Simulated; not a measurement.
Start from `C=C=C(C)OC` and change one atom or group to get `C=C=COC`.

PBE0-D4/def2-TZVP geometries, multiplicity 1. Each molecule was computed in one conformer, which needn't be the lowest.

```json
{"property": "HOMO energy (PBE/def2-TZVPP) / eV", "`C=C=C(C)OC`": "-5.29"}
{"property": "LUMO energy (PBE0/def2-TZVPP) / eV", "`C=C=C(C)OC`": "0.20"}
{"property": "HOMO–LUMO gap (PBE0/def2-TZVPP) / eV", "`C=C=C(C)OC`": "6.70"}
{"property": "LUMO energy (ωB97M-V/def2-TZVPP) / eV", "`C=C=C(C)OC`": "2.31"}
{"property": "size of the dipole moment (PBE/def2-TZVPP) / D", "`C=C=C(C)OC`": "1.49"}
{"property": "LUMO energy (PBE/def2-TZVPP) / eV", "`C=C=C(C)OC`": "-0.84"}
```

Problem. What does the change do to each property? (An estimate is asked.)

Solution. Computed: 
| property | `C=C=COC` | shift |
| --- | --- | --- |
| HOMO energy (PBE/def2-TZVPP) / eV | -5.30 | -0.01 |
| LUMO energy (PBE0/def2-TZVPP) / eV | -0.16 | -0.36 |
| HOMO–LUMO gap (PBE0/def2-TZVPP) / eV | 6.36 | -0.34 |
| LUMO energy (ωB97M-V/def2-TZVPP) / eV | 1.94 | -0.37 |
| size of the dipole moment (PBE/def2-TZVPP) / D | 0.98 | -0.51 |
| LUMO energy (PBE/def2-TZVPP) / eV | -1.18 | -0.34 |

Dipoles are sizes alone; their direction can turn.

Positive LUMOs are unbound, so they and the gaps depend on the basis.

Wall-clock times of runs on species here (11 to 14 atoms): PBE0-D4/def2-TZVPP single point (2 runs), 2.4 to 3.8 s each; wB97M-V/def2-TZVPP single point (2 runs), 9 to 10 s each; PBE0-D4/def2-TZVP relaxation (2 runs), 36 to 54 s each. They ran on 4 threads of AMD EPYC 7R43 or Intel Xeon Platinum 8488C. The hosts were shared, and the program was a development build.
